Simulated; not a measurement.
in.yaml

```yaml
crystal:
  periodic: [false, false, false]
  atoms:
    - {symbol: C, position_ang: [-0.007428, 0.006422, 0.605299]}
    - {symbol: C, position_ang: [-0.021931, -0.009721, -0.833525]}
    - {symbol: H, position_ang: [1.160835, 0.049585, 0.568039]}
    - {symbol: H, position_ang: [-0.384295, 0.899702, 1.101502]}
    - {symbol: H, position_ang: [-0.426686, -0.909970, 1.050012]}
basis:
  gaussian: {orbitals: cc-pVDZ}
magnetization: {spin_polarized: false, initial_magnetization: 1}
correlation: {active_space: {ras: {orbitals: [5, 1, 35], electrons: 12, max_holes: 2, max_particles: 2}, fixed_orbitals: true}}
```

```sh
$ dft run in.yaml --threads 1 --pin off --events-out ev --progress --plain --max-ram 2393MiB
```

Q: What does the program do with this input?

A: Stopped by an error. The input was made wrong on purpose (electron count of the space is wrong), so the run isn't a sound calculation of what was asked.
```
392 factors; integrals over basis functions are off by at most 1.2e-3 eV
mean field evaluation 1: about -2102.7635 eV, gradient 1.7e1 eV
mean field evaluation 2: about -2102.7649 eV, gradient 1.7e1 eV
mean field evaluation 4: about -2104.0387 eV, gradient 2.0e0 eV
mean field evaluation 8: about -2104.0600 eV, gradient 1.6e-4 eV
mean field evaluation 16: about -2104.0104 eV, gradient 8.9e-1 eV
mean field -2104.06002571 eV, -77.3227797617 hartree, gradient 2.2e-6 eV, S^2 0.750000; 4 other end points of the search recorded, 0 dependent functions left out
reference -2104.06002571 eV, -77.3227797617 hartree; 8, 7 occupied and 35, 36 virtual orbitals, 392 factors
Error: 12 electrons in 41 orbitals form no window around the highest filled level of the reference
```

The run behind this (5 atoms in its input) lasted 0.12 s of wall time on one thread of AMD EPYC 9B45. The host was shared, and the program was a development build.
